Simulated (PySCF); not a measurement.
# OS···HMg: magnetic exchange

What do calculations give for the magnetic exchange of OS···HMg?

Computed with PySCF 2.14.0 and routines of our own; the level stands in each step. Atoms count from 0.

## 1. The system as given

4 atoms, charge 0, high-spin multiplicity 4; geometry from: GFN2-xTB fragments, placed rigidly.

The system (radical pair): OS···HMg. The radical centres are 5.41 Å apart, edge to face; the spin sites are atoms 0, 1 (2 unpaired) and atoms 2, 3 (1 unpaired).

## 2. Magnetic exchange: CASSCF and SC-NEVPT2/def2-TZVP (3,3)

Job settings and geometry (Å):

```
{"job": {"kind": "cas", "basis": "def2-TZVP", "active": "magnetic", "zfs": false}, "charge": 0, "high_spin_multiplicity": 4, "spin_sites": [[[0, 1], 2], [[2, 3], 1]]}
S      0.366800     0.000000    -3.167000
O     -1.100300     0.000000    -3.167000
Mg     0.366800     0.000000     2.245000
H      0.366800    -0.000000     4.088900
```

With the program's defaults for keys left out, this is: CASSCF and SC-NEVPT2/def2-TZVP spin states, gas phase.

Started as:

```console
$ OMP_NUM_THREADS=1 python exch_run.py task.json out
```

One launch serves the whole session: the jobs run in the order shown.

Standard output:

```text
start orbitals: natural orbitals of the high-spin HF determinant (converged)
active space: 3 electrons in 3 orbitals, 17 closed; orbitals optimised for multiplicities 4 2
macro   0  E = -672.5331586891  dE =  0.000e+00  |g| = 5.867e-02
macro   1  E = -672.5342726318  dE = -1.114e-03  |g| = 3.624e-02
macro   2  E = -672.5349513377  dE = -6.787e-04  |g| = 3.244e-02
macro   3  E = -672.5351290052  dE = -1.777e-04  |g| = 2.640e-02
macro   4  E = -672.5352202641  dE = -9.126e-05  |g| = 8.607e-03
macro   5  E = -672.5352356842  dE = -1.542e-05  |g| = 2.404e-03
macro   6  E = -672.5352379680  dE = -2.284e-06  |g| = 1.350e-03
macro   7  E = -672.5352386090  dE = -6.410e-07  |g| = 3.914e-04
macro   8  E = -672.5352386684  dE = -5.933e-08  |g| = 1.804e-04
CASSCF converged, mean energy = -672.5352386684
2S+1 = 4  root 0  E(CAS) = -672.53511823  E(NEVPT2) = -673.11984575  occupations 1.000 1.000 1.000
2S+1 = 2  root 0  E(CAS) = -672.53535910  E(NEVPT2) = -673.12012624  occupations 1.077 1.000 0.923
```

Run time: 1.9 s. Hardware: 1 thread of Arm Neoverse V2, shared host; peak memory 0.24 GiB.

In short:

```
                   quantity          value
                 J (CASSCF)       -18 cm⁻¹
                 J (NEVPT2)       -21 cm⁻¹
low less high spin (NEVPT2)  -0.2 kcal/mol
```

Mulliken spin populations of the high-spin state:

```csv
atom,value (e)
S0,1.53
O1,0.47
Mg2,0.95
H3,0.05
```

The fields below are evaluated on a grid from the run's orbitals.

The spin density lies nearest to S0 50 %, Mg2 29 %, O1 18 %.

## 3. Magnetic exchange: HF/def2-TZVP

Job settings and geometry (Å):

```
{"job": {"kind": "bs", "xc": "HF", "basis": "def2-TZVP", "rks": false}, "charge": 0, "high_spin_multiplicity": 4, "spin_sites": [[[0, 1], 2], [[2, 3], 1]]}
S      0.366800     0.000000    -3.167000
O     -1.100300     0.000000    -3.167000
Mg     0.366800     0.000000     2.245000
H      0.366800    -0.000000     4.088900
```

Level: HF/def2-TZVP high-spin and broken-symmetry single points, gas phase.

Standard output:

```text
high-spin state, multiplicity 4
final grid: 39856 points
cycle   1  E = -672.4657478332  dE =  3.318e-02  |g| = 3.589e-01  |ddm| = 1.353e+00
cycle   2  E = -672.5135752829  dE = -4.783e-02  |g| = 2.856e-01  |ddm| = 4.426e-01
cycle   3  E = -672.5453495232  dE = -3.177e-02  |g| = 6.428e-02  |ddm| = 1.707e-01
cycle   4  E = -672.5506406183  dE = -5.291e-03  |g| = 2.779e-02  |ddm| = 1.066e-01
cycle   5  E = -672.5522235314  dE = -1.583e-03  |g| = 1.226e-02  |ddm| = 6.397e-02
cycle   6  E = -672.5526774654  dE = -4.539e-04  |g| = 7.689e-03  |ddm| = 3.169e-02
cycle   7  E = -672.5528859238  dE = -2.085e-04  |g| = 3.661e-03  |ddm| = 2.592e-02
cycle   8  E = -672.5529479991  dE = -6.208e-05  |g| = 1.180e-03  |ddm| = 1.919e-02
cycle   9  E = -672.5529536248  dE = -5.626e-06  |g| = 4.945e-04  |ddm| = 5.796e-03
cycle  10  E = -672.5529545907  dE = -9.659e-07  |g| = 2.166e-04  |ddm| = 2.280e-03
cycle  11  E = -672.5529547881  dE = -1.974e-07  |g| = 9.940e-05  |ddm| = 8.967e-04
cycle  12  E = -672.5529548367  dE = -4.858e-08  |g| = 5.593e-05  |ddm| = 5.173e-04
cycle  13  E = -672.5529548453  dE = -8.658e-09  |g| = 3.182e-05  |ddm| = 1.517e-04
converged SCF energy = -672.5529548453

broken-symmetry state, M_S = 0.5, start: spins of the second site flipped
final grid: 39856 points
cycle   1  E = -672.5485009253  dE = -1.561e-02  |g| = 5.558e-02  |ddm| = 1.140e-01
cycle   2  E = -672.5515483603  dE = -3.047e-03  |g| = 2.928e-02  |ddm| = 5.027e-02
cycle   3  E = -672.5526349026  dE = -1.087e-03  |g| = 1.650e-02  |ddm| = 4.259e-02
cycle   4  E = -672.5528839342  dE = -2.490e-04  |g| = 7.451e-03  |ddm| = 1.695e-02
cycle   5  E = -672.5530308439  dE = -1.469e-04  |g| = 3.342e-03  |ddm| = 2.034e-02
cycle   6  E = -672.5530702639  dE = -3.942e-05  |g| = 1.575e-03  |ddm| = 1.137e-02
cycle   7  E = -672.5530798237  dE = -9.560e-06  |g| = 7.380e-04  |ddm| = 5.963e-03
cycle   8  E = -672.5530822254  dE = -2.402e-06  |g| = 3.439e-04  |ddm| = 3.107e-03
cycle   9  E = -672.5530827509  dE = -5.255e-07  |g| = 1.130e-04  |ddm| = 1.836e-03
cycle  10  E = -672.5530827960  dE = -4.510e-08  |g| = 4.890e-05  |ddm| = 4.653e-04
cycle  11  E = -672.5530828050  dE = -9.013e-09  |g| = 3.252e-05  |ddm| = 1.631e-04
converged SCF energy = -672.5530828050

<S^2> high spin = 3.8183, broken symmetry = 1.8161
E(HS) - E(BS) = 28.08 cm-1
J_noodleman = -14.04 cm-1
J_unprojected = -9.36 cm-1
J_yamaguchi = -14.03 cm-1
```

It took 0.8 s on 1 thread of Arm Neoverse V2, shared host; peak memory 0.26 GiB.

From this job:

```
                     quantity          value
                J (Yamaguchi)       -14 cm⁻¹
low less high spin, projected  -0.1 kcal/mol
```

## 4. Magnetic exchange: PBE0/def2-TZVP

Job settings and geometry (Å):

```
{"job": {"kind": "bs", "xc": "PBE0", "grid": 1, "basis": "def2-TZVP", "rks": false}, "charge": 0, "high_spin_multiplicity": 4, "spin_sites": [[[0, 1], 2], [[2, 3], 1]]}
S      0.366800     0.000000    -3.167000
O     -1.100300     0.000000    -3.167000
Mg     0.366800     0.000000     2.245000
H      0.366800    -0.000000     4.088900
```

With the program's defaults for keys left out, this is: PBE0/def2-TZVP high-spin and broken-symmetry single points, gas phase.

Standard output:

```text
high-spin state, multiplicity 4
final grid: 20200 points
cycle   1  E = -673.7033844357  dE = -1.734e-02  |g| = 6.299e-02  |ddm| = 2.183e-01
cycle   2  E = -673.6992116172  dE =  4.173e-03  |g| = 1.275e-01  |ddm| = 1.246e-01
cycle   3  E = -673.7055887689  dE = -6.377e-03  |g| = 1.404e-02  |ddm| = 6.681e-02
cycle   4  E = -673.7056786238  dE = -8.985e-05  |g| = 4.492e-03  |ddm| = 1.409e-02
cycle   5  E = -673.7056954739  dE = -1.685e-05  |g| = 1.332e-03  |ddm| = 6.115e-03
cycle   6  E = -673.7056974751  dE = -2.001e-06  |g| = 4.614e-04  |ddm| = 2.307e-03
cycle   7  E = -673.7056976818  dE = -2.067e-07  |g| = 1.662e-04  |ddm| = 7.586e-04
cycle   8  E = -673.7056977110  dE = -2.922e-08  |g| = 2.672e-05  |ddm| = 3.425e-04
cycle   9  E = -673.7056977131  dE = -2.092e-09  |g| = 1.094e-05  |ddm| = 1.043e-04
converged SCF energy = -673.7056977131

broken-symmetry state, M_S = 0.5, start: spins of the second site flipped
final grid: 20200 points
cycle   1  E = -673.7055901816  dE = -4.840e-03  |g| = 1.869e-02  |ddm| = 1.069e-01
cycle   2  E = -673.7058969937  dE = -3.068e-04  |g| = 1.849e-02  |ddm| = 3.503e-02
cycle   3  E = -673.7059867842  dE = -8.979e-05  |g| = 1.275e-02  |ddm| = 1.595e-02
cycle   4  E = -673.7060761753  dE = -8.939e-05  |g| = 1.586e-03  |ddm| = 1.236e-02
cycle   5  E = -673.7060792557  dE = -3.080e-06  |g| = 7.194e-04  |ddm| = 3.171e-03
cycle   6  E = -673.7060801938  dE = -9.381e-07  |g| = 2.132e-04  |ddm| = 2.242e-03
cycle   7  E = -673.7060802587  dE = -6.494e-08  |g| = 5.832e-05  |ddm| = 5.130e-04
cycle   8  E = -673.7060802677  dE = -9.003e-09  |g| = 2.525e-05  |ddm| = 2.247e-04
converged SCF energy = -673.7060802677

<S^2> high spin = 3.7669, broken symmetry = 1.7541
E(HS) - E(BS) = 83.96 cm-1
J_noodleman = -41.98 cm-1
J_unprojected = -27.99 cm-1
J_yamaguchi = -41.71 cm-1
```

Run time: 3.1 s. Hardware: 1 thread of Arm Neoverse V2, shared host; peak memory 0.28 GiB.

From this job:

```csv
quantity,value
J (Yamaguchi),-42 cm⁻¹
"low less high spin, projected",-0.4 kcal/mol
```

## 5. Magnetic exchange: CASSCF and SC-NEVPT2/def2-TZVP (5,5)

Job settings and geometry (Å):

```
{"job": {"kind": "cas", "basis": "def2-TZVP", "active": "natural", "max": 5, "thr": 0.008, "zfs": false}, "charge": 0, "high_spin_multiplicity": 4, "spin_sites": [[[0, 1], 2], [[2, 3], 1]]}
S      0.366800     0.000000    -3.167000
O     -1.100300     0.000000    -3.167000
Mg     0.366800     0.000000     2.245000
H      0.366800    -0.000000     4.088900
```

With the program's defaults for keys left out, this is: CASSCF and SC-NEVPT2/def2-TZVP spin states, gas phase.

Standard output:

```text
start orbitals: natural orbitals of the high-spin HF determinant (converged)
active space: 5 electrons in 5 orbitals, 16 closed; orbitals optimised for multiplicities 4 2
macro   0  E = -672.5522106820  dE =  0.000e+00  |g| = 6.631e-02
macro   1  E = -672.5541409442  dE = -1.930e-03  |g| = 3.118e-02
macro   2  E = -672.5549046363  dE = -7.637e-04  |g| = 1.941e-02
macro   3  E = -672.5550830061  dE = -1.784e-04  |g| = 1.324e-02
macro   4  E = -672.5552223855  dE = -1.394e-04  |g| = 6.563e-03
macro   5  E = -672.5552565129  dE = -3.413e-05  |g| = 4.771e-03
macro   6  E = -672.5552696562  dE = -1.314e-05  |g| = 2.299e-03
macro   7  E = -672.5552712036  dE = -1.547e-06  |g| = 8.754e-04
macro   8  E = -672.5552714758  dE = -2.722e-07  |g| = 2.917e-04
macro   9  E = -672.5552715132  dE = -3.737e-08  |g| = 1.473e-04
CASSCF converged, mean energy = -672.5552715132
2S+1 = 4  root 0  E(CAS) = -672.55513417  E(NEVPT2) = -673.11524092  occupations 1.980 1.001 1.000 1.000 0.019
2S+1 = 2  root 0  E(CAS) = -672.55540886  E(NEVPT2) = -673.11552796  occupations 1.980 1.080 1.002 0.920 0.019
```

Wall time 0.9 s (1 thread of Arm Neoverse V2, shared host); peak memory 0.28 GiB.

In short:

```
                   quantity          value
                 J (CASSCF)       -20 cm⁻¹
                 J (NEVPT2)       -21 cm⁻¹
low less high spin (NEVPT2)  -0.2 kcal/mol
```

## 6. Magnetic exchange: CASSCF and SC-NEVPT2/cc-pVTZ (3,3)

Job settings and geometry (Å):

```
{"job": {"kind": "cas", "basis": "cc-pVTZ", "active": "magnetic", "zfs": false, "fc": false, "x2c": false}, "charge": 0, "high_spin_multiplicity": 4, "spin_sites": [[[0, 1], 2], [[2, 3], 1]]}
S      0.366800     0.000000    -3.167000
O     -1.100300     0.000000    -3.167000
Mg     0.366800     0.000000     2.245000
H      0.366800    -0.000000     4.088900
```

With the program's defaults for keys left out, this is: CASSCF and SC-NEVPT2/cc-pVTZ spin states, gas phase.

Standard output:

```text
start orbitals: natural orbitals of the high-spin HF determinant (converged)
active space: 3 electrons in 3 orbitals, 17 closed; orbitals optimised for multiplicities 4 2
macro   0  E = -672.5385103043  dE =  0.000e+00  |g| = 5.718e-02
macro   1  E = -672.5395545232  dE = -1.044e-03  |g| = 3.463e-02
macro   2  E = -672.5401669941  dE = -6.125e-04  |g| = 3.015e-02
macro   3  E = -672.5403316380  dE = -1.646e-04  |g| = 2.550e-02
macro   4  E = -672.5404181240  dE = -8.649e-05  |g| = 8.218e-03
macro   5  E = -672.5404339805  dE = -1.586e-05  |g| = 2.391e-03
macro   6  E = -672.5404365749  dE = -2.594e-06  |g| = 1.445e-03
macro   7  E = -672.5404373256  dE = -7.507e-07  |g| = 4.094e-04
macro   8  E = -672.5404373907  dE = -6.512e-08  |g| = 1.722e-04
CASSCF converged, mean energy = -672.5404373907
2S+1 = 4  root 0  E(CAS) = -672.54032094  E(NEVPT2) = -673.03776516  occupations 1.000 1.000 1.000
2S+1 = 2  root 0  E(CAS) = -672.54055384  E(NEVPT2) = -673.03802973  occupations 1.075 1.000 0.925
```

Wall time 2.2 s (1 thread of Arm Neoverse V2, shared host); peak memory 0.28 GiB.

From this job:

```csv
quantity,value
J (CASSCF),-17 cm⁻¹
J (NEVPT2),-19 cm⁻¹
low less high spin (NEVPT2),-0.2 kcal/mol
```

## 7. Magnetic exchange: CASSCF and SC-NEVPT2/def2-TZVP (3,3)

Job settings and geometry (Å):

```
{"job": {"kind": "cas", "basis": "def2-TZVP", "active": "magnetic", "zfs": false, "orbitals": "high", "fc": false, "conv": 0.003}, "charge": 0, "high_spin_multiplicity": 4, "spin_sites": [[[0, 1], 2], [[2, 3], 1]]}
S      0.366800     0.000000    -3.167000
O     -1.100300     0.000000    -3.167000
Mg     0.366800     0.000000     2.245000
H      0.366800    -0.000000     4.088900
```

With the program's defaults for keys left out, this is: CASSCF and SC-NEVPT2/def2-TZVP spin states, gas phase.

Standard output:

```text
start orbitals: natural orbitals of the high-spin HF determinant (converged)
active space: 3 electrons in 3 orbitals, 17 closed; orbitals optimised for multiplicities 4
macro   0  E = -672.5330745597  dE =  0.000e+00  |g| = 5.799e-02
macro   1  E = -672.5341677857  dE = -1.093e-03  |g| = 3.702e-02
macro   2  E = -672.5348404338  dE = -6.726e-04  |g| = 3.434e-02
macro   3  E = -672.5350185340  dE = -1.781e-04  |g| = 2.519e-02
macro   4  E = -672.5351090912  dE = -9.056e-05  |g| = 9.774e-03
macro   5  E = -672.5351260976  dE = -1.701e-05  |g| = 2.495e-03
macro   6  E = -672.5351285436  dE = -2.446e-06  |g| = 1.425e-03
CASSCF converged, mean energy = -672.5351285436
2S+1 = 4  root 0  E(CAS) = -672.53512854  E(NEVPT2) = -673.24161642  occupations 1.000 1.000 1.000
2S+1 = 2  root 0  E(CAS) = -672.53532260  E(NEVPT2) = -673.24189091  occupations 1.075 1.000 0.925
```

Run time: 1.8 s. Hardware: 1 thread of Arm Neoverse V2, shared host; peak memory 0.28 GiB.

From this job:

| quantity | value |
| --- | --- |
| J (CASSCF) | -14 cm⁻¹ |
| J (NEVPT2) | -20 cm⁻¹ |
| low less high spin (NEVPT2) | -0.2 kcal/mol |

## 8. The levels compared

J for H = −2J S1·S2; the gap is low spin less high spin (projected; unprojected where the broken-symmetry state collapsed; or NEVPT2):

```
step                                 level  geometry  J (cm⁻¹)  gap (kcal/mol)   time
   2  CASSCF and SC-NEVPT2/def2-TZVP (3,3)       one       -21            -0.2  1.9 s
   3                          HF/def2-TZVP       one       -14            -0.1  0.8 s
   4                        PBE0/def2-TZVP       one       -42            -0.4  3.1 s
   5  CASSCF and SC-NEVPT2/def2-TZVP (5,5)       one       -21            -0.2  0.9 s
   6    CASSCF and SC-NEVPT2/cc-pVTZ (3,3)       one       -19            -0.2  2.2 s
   7  CASSCF and SC-NEVPT2/def2-TZVP (3,3)       one       -20            -0.2  1.8 s
```

CASSCF times leave out a start SCF that an earlier step had already made.

## 9. Results

| quantity | value |
| --- | --- |
| J (CASSCF) (step 2, CASSCF and SC-NEVPT2/def2-TZVP (3,3)) | -18 cm⁻¹ |
| J (NEVPT2) (step 2, CASSCF and SC-NEVPT2/def2-TZVP (3,3)) | -21 cm⁻¹ |
| low less high spin (NEVPT2) (step 2, CASSCF and SC-NEVPT2/def2-TZVP (3,3)) | -0.2 kcal/mol |
| J | -42 (PBE0/def2-TZVP) to -14 cm⁻¹ (HF/def2-TZVP) |

**Reading.** The geometry comes from tight binding, which is rough for metal atoms, and these values hang on it. The levels with a meaningful J put the low-spin state lower (antiferromagnetic coupling), from -42 to -14 cm⁻¹.
